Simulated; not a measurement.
**SiF2 (SMILES F[Si]F) at 4 levels**

Aim: a comparison of 4 runs (HF/def2-SVP, B3LYP/6-31G, SVWN5/3-21G, B3LYP/6-31G*) of SiF2. 

Program for the calculation: unnamed code.

10 further runs of the same task are left out: 5 for a known fault of the program, 5 set aside as unsound or not needed.

## Step 1: The molecule

SiF2 has 3 atoms, charge 0, and is taken as a singlet. SMILES: `F[Si]F`. The coordinates come from a PBE0-D4/def2-TZVP relaxation.

Bond lengths: F1–Si2 1.602 Å, Si2–F3 1.602 Å. Angles: F1–Si2–F3 100.6°.

## Step 2: Energy and forces at HF/def2-SVP (run 1)

Input file in.yaml:

```yaml
crystal:
  periodic: [false, false, false]
  atoms:
    - {symbol: F, position_ang: [0.166300, 1.246800, 0.229400]}
    - {symbol: Si, position_ang: [-0.594900, -0.046400, -0.330100]}
    - {symbol: F, position_ang: [0.428600, -1.200400, 0.100700]}
basis:
  gaussian: {orbitals: def2-SVP}
hamiltonian: {xc: hf}
output: {forces: true, orbitals: {seedname: orbitals}}
accuracy: high
```

Started as:

```
$ dft run in.yaml --threads 1 --pin off --max-ram 2610MiB --events-out events.jsonl --progress --plain --runs-dir runs
```

Standard output:

```text
Warning: RAYON_NUM_THREADS=1 ignored (pool sized by the plan → 1); use --threads N
Functional definition: HF
  name "HF"
  exchange = exact_x
  correlation = 0
816 factors; integrals over basis functions are off by at most 3.5e-9 eV
mean field evaluation 1: about -13267.2836 eV, gradient 3.3e1 eV
mean field evaluation 2: about -13267.2914 eV, gradient 3.3e1 eV
mean field evaluation 4: about -13269.2946 eV, gradient 1.4e0 eV
mean field evaluation 8: about -13269.3059 eV, gradient 7.5e-5 eV
mean field -13269.30586548 eV, -487.6379962978 hartree, gradient 1.4e-8 eV, S^2 0.000000; 0 other end points of the search recorded, 0 dependent functions left out
the calculation of the forces begins
reference -13269.30586548 eV, -487.6379962978 hartree; 16, 16 occupied and 30, 30 virtual orbitals, 816 factors
Total energy: -13269.30586548 eV, -487.6379962978 hartree
Atom 0 at     0.166300     1.246800     0.229400 Å, force     0.227230     0.155462     0.141394 eV/Å
Atom 1 at    -0.594900    -0.046400    -0.330100 Å, force    -0.483740    -0.037732    -0.268420 eV/Å
Atom 2 at     0.428600    -1.200400     0.100700 Å, force     0.256511    -0.117729     0.127026 eV/Å
Dipole moment:    -0.236757    -0.018467    -0.131373 e Å
```

It took 0.54 s on 1 thread of Intel Xeon Platinum 8375C at 2.90GHz (Ice Lake), shared host; peak memory 0.12 GiB.

## Step 3: Energy and gradient at B3LYP/6-31G (run 2)

Input file job.yaml:

```yaml
crystal:
  periodic: [false, false, false]
  atoms:
    - {symbol: F, position_ang: [0.166300, 1.246800, 0.229400]}
    - {symbol: Si, position_ang: [-0.594900, -0.046400, -0.330100]}
    - {symbol: F, position_ang: [0.428600, -1.200400, 0.100700]}
basis:
  gaussian: {orbitals: 6-31G}
hamiltonian: {xc: {name: B3LYP}}
accuracy: high
output: {forces: true, orbitals: {seedname: orbitals}}
```

Started as:

```
$ dft run job.yaml --threads 1 --pin off --max-ram 2610MiB --events-out events.jsonl --progress --plain --runs-dir runs
```

Standard output (excerpt; [...] marks lines left out):

```text
Warning: RAYON_NUM_THREADS=1 ignored (pool sized by the plan → 1); use --threads N
Functional definition: B3LYP
  name "B3LYP"
[...]
602 factors; integrals over basis functions are off by at most 5.2e-9 eV
[...]
mean field -13310.92961738 eV, -489.1676409665 hartree, gradient 1.8e-8 eV, S^2 0.000000; 0 other end points of the search recorded, 0 dependent functions left out
[...]
reference -13310.92964548 eV, -489.1676419991 hartree; 16, 16 occupied and 15, 15 virtual orbitals, 602 factors
Total energy: -13310.92964548 eV, -489.1676419991 hartree
Atom 0 at     0.166300     1.246800     0.229400 Å, force     1.731659     2.758117     1.252385 eV/Å
Atom 1 at    -0.594900    -0.046400    -0.330100 Å, force    -4.020948    -0.313638    -2.231158 eV/Å
Atom 2 at     0.428600    -1.200400     0.100700 Å, force     2.289289    -2.444479     0.978774 eV/Å
Dipole moment:    -0.278299    -0.021708    -0.154424 e Å
```

It took 1.5 s on 1 thread of Intel Xeon Platinum 8375C at 2.90GHz (Ice Lake), shared host; peak memory 0.13 GiB.

Run 3 isn't shown in full; the table further down has it.

## Step 4: Energy and gradient at B3LYP/6-31G(d) (spherical functions) (run 4)

Input file run.yaml:

```yaml
crystal:
  periodic: [false, false, false]
  atoms:
    - symbol: F
      position_ang: [0.166300, 1.246800, 0.229400]
    - symbol: Si
      position_ang: [-0.594900, -0.046400, -0.330100]
    - symbol: F
      position_ang: [0.428600, -1.200400, 0.100700]
basis:
  gaussian: {orbitals: 6-31G_st_-spherical.json}
output: {forces: true, orbitals: {seedname: orbitals}}
accuracy: high
hamiltonian: {xc: {name: B3LYP}}
```

The basis set 6-31G* is read from a file made from the Basis Set Exchange's data (not shown).

Started as:

```
$ dft run run.yaml --threads 1 --pin off --max-ram 2610MiB --events-out events.jsonl --progress --plain --runs-dir runs
```

Standard output (excerpt; [...] marks lines left out):

```text
Warning: RAYON_NUM_THREADS=1 ignored (pool sized by the plan → 1); use --threads N
Functional definition: B3LYP
  name "B3LYP"
[...]
886 factors; integrals over basis functions are off by at most 3.6e-9 eV
[...]
mean field -13313.27550143 eV, -489.2538506153 hartree, gradient 6.3e-9 eV, S^2 0.000000; 0 other end points of the search recorded, 0 dependent functions left out
[...]
reference -13313.27552946 eV, -489.2538516453 hartree; 16, 16 occupied and 30, 30 virtual orbitals, 886 factors
Total energy: -13313.27552946 eV, -489.2538516453 hartree
Atom 0 at     0.166300     1.246800     0.229400 Å, force     0.250477     0.480117     0.190173 eV/Å
Atom 1 at    -0.594900    -0.046400    -0.330100 Å, force    -0.598868    -0.046712    -0.332302 eV/Å
Atom 2 at     0.428600    -1.200400     0.100700 Å, force     0.348391    -0.433405     0.142130 eV/Å
Dipole moment:    -0.163060    -0.012719    -0.090480 e Å
```

Run time: 2.1 s. Hardware: 1 thread of Intel Xeon Platinum 8375C at 2.90GHz (Ice Lake), shared host; peak memory 0.15 GiB.

## Step 5: The series

```csv
run,level,energy (Eh),dipole moment (D),HOMO energy (eV),LUMO energy (eV),wall time
1,HF/def2-SVP,-487.637996,1.30,-11.02,1.22,0.54 s
2,B3LYP/6-31G,-489.167642,1.53,-8.24,-2.59,1.5 s
3,SVWN5/3-21G,-484.217230,0.54,-6.67,-2.79,1.2 s
4,B3LYP/6-31G* (spherical functions),-489.253852,0.90,-7.87,-2.04,2.1 s
```

## Step 6: Outcome

| quantity | value |
| --- | --- |
| run 4: total energy | -489.25385 Eh |
| run 4: dipole moment | 0.90 D |
| run 4: HOMO energy | -7.87 eV |
| run 4: LUMO energy | -2.04 eV |
| run 4: HOMO–LUMO gap | 5.82 eV |
| run 4: largest force on an atom | 0.686 eV/Å |

**Reading.** The dipole moment (its size) runs from 0.54 D (SVWN5/3-21G) to 1.53 D (B3LYP/6-31G). The two ends differ in method and basis. The HOMO–LUMO gap runs from 3.88 eV (SVWN5/3-21G) to 12.24 eV (HF/def2-SVP). Totals of different functionals can't be ranked against each other. All runs together took 5.3 s, the longest 2.1 s.
